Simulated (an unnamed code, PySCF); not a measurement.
Species: C4H6, charge 0, singlet. C4H6 (SMILES C1C(=C)C1).
B3LYP-D3(BJ)/def2-TZVP minimum from the unnamed code:
```xyz
10

C     -0.0001    -0.0010     0.3152
C     -0.0109    -0.7656    -0.9306
C      0.0114     0.7712    -0.9260
C     -0.0005    -0.0049     1.6307
H     -0.9288    -1.2554    -1.2350
H      0.8927    -1.2818    -1.2345
H      0.9296     1.2628    -1.2268
H     -0.8919     1.2893    -1.2273
H     -0.0141    -0.9321     2.1913
H      0.0127     0.9188     2.1969
```
Charge 0, spin multiplicity 1.

Atomisation energy term by term, kcal/mol (programs: the unnamed code). Open shells are spin-unrestricted; no spin-orbit coupling. Cores are frozen in correlated methods. Rows without X2C or -DK are non-relativistic. CBS(X,Y): correlation extrapolated as X^-3, Hartree-Fock from the larger set. A bracket is a step between two methods taken in the basis named. 'core' is core correlation in cc-pwCVTZ, 'X2C' scalar relativity in cc-pVTZ-DK, both at CCSD(T). Where a partner has so few electrons that a lower coupled-cluster level is exact, that level stands in.

| term | basis | kcal/mol |
|---|---|---|
| Hartree-Fock | cc-pVQZ | 740.13 |
| CCSD correlation | CBS(cc-pVTZ,cc-pVQZ) | 233.47 |
| (T) | CBS(cc-pVTZ,cc-pVQZ) | 16.01 |
| CCSDT(Q) - CCSD(T) | cc-pVDZ | 0.53 |
| core correlation | cc-pwCVTZ | 4.72 |
| scalar relativity | X2C, cc-pVTZ-DK | -0.72 |
| minus zero-point energy | Hessian by PySCF at B3LYP-D3(BJ)/def2-TZVP | -53.31 |
| sum: D0 |  | 940.8 |
